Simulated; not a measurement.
Nudged elastic band run: H$_{8}$OSi$_{2}$

Input:

```yaml
crystal:
  periodic: [false, false, false]
  atoms:
    - { symbol: Si, position_ang: [-0.170167, 0.384488, -0.217721] }
    - { symbol: H, position_ang: [-0.350137, 0.639311, 1.230944] }
    - { symbol: H, position_ang: [1.273825, 0.324815, -0.543846] }
    - { symbol: H, position_ang: [-0.754374, 1.537619, -0.954315] }
    - { symbol: Si, position_ang: [-1.271602, -1.611747, -0.86959] }
    - { symbol: H, position_ang: [-1.99824, -2.221679, 0.272131] }
    - { symbol: H, position_ang: [-2.271211, -1.328741, -1.933701] }
    - { symbol: H, position_ang: [-0.312436, -2.604742, -1.414247] }
    - { symbol: O, position_ang: [0.940497, -2.135742, 1.370525] }
    - { symbol: H, position_ang: [1.434658, -2.869735, 1.036576] }
    - { symbol: H, position_ang: [0.512087, -2.448847, 2.153644] }
basis:
  gaussian: { orbitals: def2-SVP }
hamiltonian:
  xc: hf
neb:
  order_check: false
  images: 5
  f_tol: 0.05
  max_iterations: 60
  final_atoms:
    - { symbol: Si, position_ang: [0.37601912, -0.30308476, -0.61632101] }
    - { symbol: H, position_ang: [-0.53096399, -1.24580275, 3.70282026] }
    - { symbol: H, position_ang: [1.28247424, -0.12765939, -1.7803335] }
    - { symbol: H, position_ang: [-0.14582385, 1.01909537, -0.21607146] }
    - { symbol: Si, position_ang: [-1.39848837, -1.74875615, -1.23682608] }
    - { symbol: H, position_ang: [-2.38385892, -1.87772681, -0.13485303] }
    - { symbol: H, position_ang: [-2.08948916, -1.22249058, -2.44173937] }
    - { symbol: H, position_ang: [-0.86647306, -3.100828, -1.55225377] }
    - { symbol: O, position_ang: [1.20792493, -0.89918806, 0.69217226] }
    - { symbol: H, position_ang: [1.69890259, -1.70217509, 0.62229608] }
    - { symbol: H, position_ang: [-0.11732352, -1.12638377, 3.09150962] }
  initial_path:
    images:
      - { positions_ang: [[-0.170167, 0.384488, -0.217721], [-0.350137, 0.639311, 1.230944], [1.273825, 0.324815, -0.543846], [-0.754374, 1.537619, -0.954315], [-1.271602, -1.611747, -0.86959], [-1.99824, -2.221679, 0.272131], [-2.271211, -1.328741, -1.933701], [-0.312436, -2.604742, -1.414247], [0.940497, -2.135742, 1.370525], [1.434658, -2.869735, 1.036576], [0.512087, -2.448847, 2.153644]] }
      - { positions_ang: [[-0.11479495, 0.25664165, -0.14567138], [-0.25080516, 0.43116088, 1.4232078], [1.31094039, 0.21745532, -0.512913], [-0.73062275, 1.42034869, -0.80791597], [-1.18864655, -1.68128478, -0.83113578], [-1.90112711, -2.31028293, 0.29796889], [-2.17990381, -1.36816371, -1.88086095], [-0.22011771, -2.64547641, -1.38718133], [0.8678234, -1.99707184, 1.13218594], [0.98887077, -2.73650526, 0.82370585], [0.45128348, -1.92182162, 2.01900994]] }
      - { positions_ang: [[-0.05942289, 0.12879531, -0.07362176], [-0.15147332, 0.22301076, 1.6154716], [1.34805579, 0.11009564, -0.48198001], [-0.70687151, 1.30307839, -0.66151695], [-1.10569109, -1.75082255, -0.79268156], [-1.80401422, -2.39888686, 0.32380678], [-2.08859663, -1.40758643, -1.82802089], [-0.12779942, -2.68621081, -1.36011566], [0.7951498, -1.85840169, 0.89384688], [0.54308353, -2.60327552, 0.6108357], [0.39047996, -1.39479623, 1.88437587]] }
      - { positions_ang: [[-0.00405084, 0.00094896, -0.00157214], [-0.05214148, 0.01486064, 1.8077354], [1.38517118, 0.00273596, -0.45104701], [-0.68312026, 1.18580808, -0.51511792], [-1.02273564, -1.82036033, -0.75422734], [-1.70690133, -2.48749079, 0.34964467], [-1.99728944, -1.44700914, -1.77518084], [-0.03548112, -2.72694522, -1.33304999], [0.7224762, -1.71973153, 0.65550782], [0.0972963, -2.47004579, 0.39796555], [0.32967644, -0.86777085, 1.74974181]] }
      - { positions_ang: [[0.12263914, -0.10039561, -0.20648843], [-0.21174898, -0.40536049, 2.43943035], [1.35093886, -0.04072916, -0.89414251], [-0.50402146, 1.13023718, -0.41543577], [-1.14798655, -1.79649227, -0.91509358], [-1.93255386, -2.28423613, 0.18814544], [-2.02802268, -1.37216962, -1.99736702], [-0.31247843, -2.85157281, -1.40611791], [0.88429244, -1.44621704, 0.6677293], [0.63116506, -2.21408889, 0.47274239], [0.18067645, -0.95397516, 2.19699774]] }
      - { positions_ang: [[0.24932913, -0.20174018, -0.41140472], [-0.37135649, -0.82558162, 3.07112531], [1.31670655, -0.08419428, -1.337238], [-0.32492266, 1.07466628, -0.31575362], [-1.27323746, -1.77262421, -1.07595983], [-2.15820639, -2.08098147, 0.0266462], [-2.05875592, -1.2973301, -2.21955319], [-0.58947575, -2.9762004, -1.47918584], [1.04610868, -1.17270255, 0.67995078], [1.16503383, -1.95813199, 0.54751924], [0.03167646, -1.04017947, 2.64425368]] }
      - { positions_ang: [[0.37601912, -0.30308476, -0.61632101], [-0.53096399, -1.24580275, 3.70282026], [1.28247424, -0.12765939, -1.7803335], [-0.14582385, 1.01909537, -0.21607146], [-1.39848837, -1.74875615, -1.23682608], [-2.38385892, -1.87772681, -0.13485303], [-2.08948916, -1.22249058, -2.44173937], [-0.86647306, -3.100828, -1.55225377], [1.20792493, -0.89918806, 0.69217226], [1.69890259, -1.70217509, 0.62229608], [-0.11732352, -1.12638377, 3.09150962]] }
```

Command:

```bash
$ dft run input.yaml --threads 1 --pin off --max-ram 2048MiB --backend cpu --events-out ev --progress --plain --runs-dir out
```

Output, in part (warnings, iteration lines, the closing report on the highest movable image, with atoms numbered from 0):

```
NEB end point (image 0): max|allowed force component| = 1.681e-2 eV/Å (the criterion of neb.relax_end_points is 1.000e-2)
NEB end point (image 6): max|allowed force component| = 2.124e-2 eV/Å (the criterion of neb.relax_end_points is 1.000e-2)
NEB iter   1: max|band force component| = 1.408e1 eV/Å  barrier→ = 5.9464 eV  barrier← = 6.1761 eV  Δτ_max = 0.2000 Å  (187 SCF iters)
NEB iter   2: max|band force component| = 2.486e0 eV/Å  barrier→ = 4.3461 eV  barrier← = 4.5758 eV  Δτ_max = 0.2000 Å  (134 SCF iters)
NEB iter   3: max|band force component| = 1.722e0 eV/Å  barrier→ = 3.1966 eV  barrier← = 3.4263 eV  Δτ_max = 0.2000 Å  (131 SCF iters)
NEB iter   4: max|band force component| = 1.677e0 eV/Å  barrier→ = 1.9975 eV  barrier← = 2.2272 eV  Δτ_max = 0.2000 Å  (126 SCF iters)
NEB iter   5: max|band force component| = 1.022e0 eV/Å  barrier→ = 1.5075 eV  barrier← = 1.7372 eV  Δτ_max = 0.2000 Å  (128 SCF iters)
NEB iter   6: max|band force component| = 2.147e0 eV/Å  barrier→ = 1.3536 eV  barrier← = 1.5833 eV  Δτ_max = 0.1043 Å  (124 SCF iters)
NEB iter   7: max|band force component| = 8.338e-1 eV/Å  barrier→ = 1.3042 eV  barrier← = 1.5339 eV  Δτ_max = 0.2000 Å  (116 SCF iters)
NEB iter   8: max|band force component| = 5.639e-1 eV/Å  barrier→ = 1.1595 eV  barrier← = 1.3892 eV  Δτ_max = 0.1936 Å  (122 SCF iters)
NEB iter   9: max|band force component| = 1.067e0 eV/Å  barrier→ = 1.0415 eV  barrier← = 1.2712 eV  CI = image 2  Δτ_max = 0.2000 Å  (113 SCF iters)
NEB iter  10: max|band force component| = 1.474e0 eV/Å  barrier→ = 1.2240 eV  barrier← = 1.4537 eV  CI = image 2  Δτ_max = 0.2000 Å  (112 SCF iters)
NEB iter  11: max|band force component| = 3.274e0 eV/Å  barrier→ = 1.9555 eV  barrier← = 2.1852 eV  CI = image 2  Δτ_max = 0.1993 Å  (130 SCF iters)
NEB iter  12: max|band force component| = 3.607e0 eV/Å  barrier→ = 2.7220 eV  barrier← = 2.9516 eV  CI = image 2  Δτ_max = 0.2000 Å  (128 SCF iters)
NEB iter  13: max|band force component| = 2.097e0 eV/Å  barrier→ = 3.3125 eV  barrier← = 3.5422 eV  CI = image 2  Δτ_max = 0.1951 Å  (118 SCF iters)
NEB iter  14: max|band force component| = 4.290e-1 eV/Å  barrier→ = 3.0185 eV  barrier← = 3.2482 eV  CI = image 2  Δτ_max = 0.2000 Å  (114 SCF iters)
NEB iter  15: max|band force component| = 1.390e0 eV/Å  barrier→ = 3.0162 eV  barrier← = 3.2459 eV  CI = image 2  Δτ_max = 0.0985 Å  (118 SCF iters)
NEB iter  16: max|band force component| = 9.815e-1 eV/Å  barrier→ = 2.9256 eV  barrier← = 3.1553 eV  CI = image 2  Δτ_max = 0.0806 Å  (110 SCF iters)
NEB iter  17: max|band force component| = 5.391e-1 eV/Å  barrier→ = 2.8933 eV  barrier← = 3.1230 eV  CI = image 2  Δτ_max = 0.1991 Å  (109 SCF iters)
NEB iter  18: max|band force component| = 3.632e-1 eV/Å  barrier→ = 2.8733 eV  barrier← = 3.1030 eV  CI = image 2  Δτ_max = 0.2000 Å  (112 SCF iters)
NEB iter  19: max|band force component| = 2.630e0 eV/Å  barrier→ = 2.8624 eV  barrier← = 3.0921 eV  CI = image 2  Δτ_max = 0.1035 Å  (111 SCF iters)
NEB iter  20: max|band force component| = 7.622e-1 eV/Å  barrier→ = 2.8456 eV  barrier← = 3.0752 eV  CI = image 2  Δτ_max = 0.1824 Å  (112 SCF iters)
NEB iter  21: max|band force component| = 5.352e-1 eV/Å  barrier→ = 2.8259 eV  barrier← = 3.0556 eV  CI = image 2  Δτ_max = 0.1999 Å  (114 SCF iters)
NEB iter  22: max|band force component| = 2.937e-1 eV/Å  barrier→ = 2.8192 eV  barrier← = 3.0489 eV  CI = image 2  Δτ_max = 0.1481 Å  (111 SCF iters)
NEB iter  23: max|band force component| = 2.631e-1 eV/Å  barrier→ = 2.8063 eV  barrier← = 3.0360 eV  CI = image 2  Δτ_max = 0.1207 Å  (107 SCF iters)
NEB iter  24: max|band force component| = 2.915e-1 eV/Å  barrier→ = 2.7898 eV  barrier← = 3.0195 eV  CI = image 2  Δτ_max = 0.0847 Å  (110 SCF iters)
NEB iter  25: max|band force component| = 2.684e-1 eV/Å  barrier→ = 2.7729 eV  barrier← = 3.0026 eV  CI = image 2  Δτ_max = 0.0718 Å  (106 SCF iters)
NEB iter  26: max|band force component| = 2.729e-1 eV/Å  barrier→ = 2.7550 eV  barrier← = 2.9847 eV  CI = image 2  Δτ_max = 0.0854 Å  (107 SCF iters)
NEB iter  27: max|band force component| = 2.738e-1 eV/Å  barrier→ = 2.7400 eV  barrier← = 2.9697 eV  CI = image 2  Δτ_max = 0.0460 Å  (108 SCF iters)
NEB iter  28: max|band force component| = 2.810e-1 eV/Å  barrier→ = 2.7294 eV  barrier← = 2.9591 eV  CI = image 2  Δτ_max = 0.0547 Å  (108 SCF iters)
NEB iter  29: max|band force component| = 2.824e-1 eV/Å  barrier→ = 2.7193 eV  barrier← = 2.9490 eV  CI = image 2  Δτ_max = 0.0685 Å  (106 SCF iters)
NEB iter  30: max|band force component| = 2.150e-1 eV/Å  barrier→ = 2.7114 eV  barrier← = 2.9411 eV  CI = image 2  Δτ_max = 0.0940 Å  (109 SCF iters)
NEB iter  31: max|band force component| = 1.195e-1 eV/Å  barrier→ = 2.7056 eV  barrier← = 2.9353 eV  CI = image 2  Δτ_max = 0.0678 Å  (105 SCF iters)
NEB iter  32: max|band force component| = 7.721e-2 eV/Å  barrier→ = 2.7022 eV  barrier← = 2.9319 eV  CI = image 2  Δτ_max = 0.0502 Å  (105 SCF iters)
NEB iter  33: max|band force component| = 4.580e-2 eV/Å  barrier→ = 2.7005 eV  barrier← = 2.9302 eV  CI = image 2  Δτ_max = 0.0000 Å  (248 SCF iters)
Total energy: -17878.59061526 eV, -657.0260865668 hartree
Atom 0 at     0.004797    -0.306347     0.100650 Å, force    -0.027026     0.013910     0.001056 eV/Å
Atom 1 at     0.980177     0.414631     1.462247 Å, force    -0.005772    -0.009540     0.003856 eV/Å
Atom 2 at     0.993581     0.255898    -0.839255 Å, force    -0.012547     0.005553    -0.018270 eV/Å
Atom 3 at    -1.087910     0.601435     0.518076 Å, force     0.028636     0.005433     0.026688 eV/Å
Atom 4 at    -1.188539    -1.908866    -1.236479 Å, force     0.042333    -0.024641    -0.010572 eV/Å
Atom 5 at    -2.170360    -2.680608    -0.417579 Å, force     0.008916     0.009823     0.003496 eV/Å
Atom 6 at    -1.947370    -1.223625    -2.316557 Å, force    -0.002504     0.007083     0.005650 eV/Å
Atom 7 at    -0.279171    -2.901980    -1.870544 Å, force    -0.008554    -0.010219    -0.013570 eV/Å
Atom 8 at     0.631635    -1.609447     1.271184 Å, force    -0.006797    -0.002798     0.034972 eV/Å
Atom 9 at     0.119344    -2.296236     1.687593 Å, force    -0.011495     0.008057     0.001413 eV/Å
Atom 10 at     0.976718    -0.679855     1.771063 Å, force    -0.005190    -0.002663    -0.034720 eV/Å
Dipole moment:    -0.048720    -0.311633     0.385546 e Å
```

The forces met the threshold. Neighbouring images differ by up to 2.9 eV, so the band resolves the path poorly. A vibrational analysis at the climbing image gives one clearly imaginary mode, 1716i cm⁻¹: a first-order saddle point. The orbitals stay closed-shell, which can raise the energy where a bond breaks towards radicals; this wasn't checked here.

Final band (atoms are numbered from 1 in the order of the input):

```
image  path coordinate (Å)  energy (kcal/mol)  Si1–H2 (Å)  O9–H11 (Å)  Si1–O9 (Å)
    0                 0.00                0.0        1.48        0.95        3.18
    1                 2.27                2.1        1.48        0.95        3.24
    2                 4.53               62.3        1.82        1.11        1.86
    3                 6.49               -4.2        3.37        2.45        1.66
    4                 8.44               -5.1        4.33        2.83        1.66
    5                10.40               -5.2        4.55        2.73        1.66
    6                12.35               -5.3        4.51        2.75        1.66
```

Run time: 3.7 min on 1 thread of Arm Neoverse V1, on a shared host, peak memory 0.17 GiB.
